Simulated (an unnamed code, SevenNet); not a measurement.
# Bulk modulus of CsCl-type TlBr at several levels of theory

No measured value is used here.

| level (code) | value (GPa) | cell (Å³/atom) |
|---|---|---|
| SevenNet-0 (SevenNet) | 19.0 | 33.26 |
| SevenNet-l3i5 (SevenNet) | 18.4 | 33.36 |
| LDA (unnamed code) | 33.6 | 28.30 |
| PBE (unnamed code) | 19.7 | 33.28 |
| PBE+SOC (unnamed code) | 20.0 | 33.02 |
| PBEsol (unnamed code) | 27.0 | 29.99 |
| PBEsol+SOC (unnamed code) | 27.5 | 29.75 |
| HSE06 (unnamed code) | 20.3 | 32.85 |
| PBE0 (unnamed code) | 20.9 | 32.70 |

Density-functional levels without +SOC have no spin–orbit coupling. Each level is taken at its own relaxed cell. Cutoffs and k meshes differ between the levels. The unnamed code's density-functional and Hartree–Fock values are scalar-relativistic unless marked +SOC, with PAW data made under PBE.

Machine-learned potentials (SevenNet-0, SevenNet-l3i5) are trained on DFT data, which may include these solids.

The unnamed code is a program for electronic structure.
